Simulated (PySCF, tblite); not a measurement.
Compound: C4H11N.
Z-matrix (Å and degrees, GFN2-xTB geometry), rows numbered from 1:
```
C 
C   1  1.5238
C   2  1.5275  1  111.74
C   3  1.5371  2  112.95  1   177.38
N   4  1.4511  3  115.74  2    65.69
H   1  1.0883  2  110.55  3    59.84
H   1  1.0880  2  110.52  3   -59.98
H   1  1.0876  2  110.60  3   179.90
H   2  1.0932  1  108.87  3  -121.45
H   2  1.0929  1  109.47  3   121.02
H   3  1.0920  2  109.12  1    56.66
H   3  1.0940  2  109.39  1   -60.86
H   4  1.0942  3  108.95  2  -173.61
H   4  1.0936  3  109.42  2   -55.84
H   5  1.0141  4  110.39  3   -62.54
H   5  1.0150  4  110.09  3    56.23
```

Method: PBE0/pcSseg-1 in PySCF (dipole) on a GFN2-xTB geometry, gas phase.

Masses are those of the commonest isotopes; rigid-rotor values at the optimised geometry. The values belong to one conformer with, in the numbering `[CH3:1][CH2:2][CH2:3][CH2:4][NH2:5]`, C1–C2–C3–C4 177°, C2–C3–C4–N5 66°, C3–C4–N5–H -63° and 56°.

(1) Give the principal moments of inertia and the rotational constants in cm⁻¹.

(2) What kind of rotor is it?

(3) What does the inertial defect say?

(4) Give the other two planar moments, Paa and Pbb, and the rms extents of the mass along the axes.

(5) Give the coordinates in the principal-axis frame, origin at the centre of mass.

(6) List the rotational levels J(Ka,Kc) to J = 4 (cm⁻¹).

(7) Which lines would a microwave search look for?

Results:

(1) Ia = 41.25, Ib = 217.18, Ic = 234.17 u·Å²; 505379 MHz·u·Å²/I gives 12251, 2327 and 2158 MHz, that is A = 0.40865, B = 0.07762, C = 0.07199 cm⁻¹.

(2) A near-prolate asymmetric top; Ray's κ = -0.967.

(3) Not planar: Δ = Ic − Ia − Ib = -24.26 u·Å². For a rigid frame Δ = −2 Σ m c², so Σ m c² = 12.13 u·Å² lies off the ab plane: 8.73 from hydrogen and 3.40 from heavier atoms. The atom farthest from that plane is 1.42 Å away.

(4) Paa = Σ m a² = (Ib + Ic − Ia)/2 = 205.05 and Pbb = Σ m b² = (Ia + Ic − Ib)/2 = 29.12 u·Å². With the mass M = 73.09 u, the rms extents √(P/M) along a, b and c are 1.67, 0.63, 0.41 Å.

(5) The sense of each axis is arbitrary; atoms in the order of the calculation.
```csv
atom,mass (u),a (Å),b (Å),c (Å)
C1,12.000,2.440,0.155,-0.137
C2,12.000,1.004,0.361,0.329
C3,12.000,0.065,-0.700,-0.243
C4,12.000,-1.380,-0.556,0.262
N5,14.003,-2.077,0.646,-0.157
H6,1.008,2.500,0.206,-1.223
H7,1.008,2.807,-0.819,0.178
H8,1.008,3.091,0.920,0.279
H9,1.008,0.671,1.355,0.020
H10,1.008,0.966,0.321,1.421
H11,1.008,0.432,-1.690,0.036
H12,1.008,0.072,-0.639,-1.335
H13,1.008,-1.966,-1.409,-0.094
H14,1.008,-1.387,-0.576,1.355
H15,1.008,-1.611,1.469,0.208
H16,1.008,-2.077,0.714,-1.170
```

(6) Above 0(0,0):
J = 1: 1(0,1) 0.1496, 1(1,1) 0.4806, 1(1,0) 0.4863
J = 2: 2(0,2) 0.4487, 2(1,2) 0.7742, 2(1,1) 0.7911, 2(2,1) 1.7842, 2(2,0) 1.7843
J = 3: 3(0,3) 0.8973, 3(1,3) 1.2145, 3(1,2) 1.2483, 3(2,2) 2.2330, 3(2,1) 2.2334, 3(3,1) 3.9023, 3(3,0) 3.9023
J = 4: 4(0,4) 1.4950, 4(1,4) 1.8016, 4(1,3) 1.8579, 4(2,3) 2.8314, 4(2,2) 2.8325, 4(3,2) 4.5009, 4(3,1) 4.5009, 4(4,1) 6.8376, 4(4,0) 6.8376

(7) The dipole components are |μa| = 1.28 D, |μb| = 0.10 D, |μc| = 0.47 D. The squared components, which scale the intensities, stand as 1.00 : 0.01 : 0.13 (a : b : c). Some lines, for components of 0.1 D or more:

```
type  branch         J(Ka,Kc)    MHz  lower level (cm⁻¹)
   a       Q  2(1,1) ← 2(1,2)    506               0.774
   a       Q  3(1,2) ← 3(1,3)   1013               1.215
   a       Q  4(1,3) ← 4(1,4)   1688               1.802
   c       Q  2(1,2) ← 2(0,2)   9757               0.449
   c       Q  1(1,1) ← 1(0,1)   9924               0.150
   b       Q  1(1,0) ← 1(0,1)  10093               0.150
   a       R  3(1,3) ← 2(1,2)  13201               0.774
   a       R  4(0,4) ← 3(0,3)  17919               0.897
   b       R  2(1,2) ← 1(0,1)  18725               0.150
   c       R  2(1,1) ← 1(0,1)  19232               0.150
   b       R  4(1,4) ← 3(0,3)  27110               0.897
   b       Q  2(2,0) ← 2(1,1)  29774               0.791
   c       R  3(2,1) ← 2(1,1)  43238               0.791
   c       R  3(2,2) ← 2(1,2)  43734               0.774
   c       R  4(2,3) ← 3(1,3)  48472               1.215
   c       Q  4(3,2) ← 4(2,2)  50017               2.832
   b       Q  3(3,0) ← 3(2,1)  50033               2.233
   b       R  3(3,1) ← 2(2,0)  63497               1.784
   b       R  3(3,0) ← 2(2,1)  63499               1.784
   b       R  4(3,2) ← 3(2,1)  67977               2.233
   c       R  4(3,1) ← 3(2,1)  67977               2.233
```

Its GFN2-xTB frequencies are all real (lowest 76 cm⁻¹). Zero-point vibration and centrifugal distortion are left out. A rigid rotor knows nothing of inversion at nitrogen or internal rotation, which can split or shift real lines. Quadrupole hyperfine structure (14N) is left out.

Run time: one of the runs behind this, the PBE0/pcSseg-1 NMR shielding run (16 atoms in its input), needed 12 s of wall time on one thread (processor not recorded).
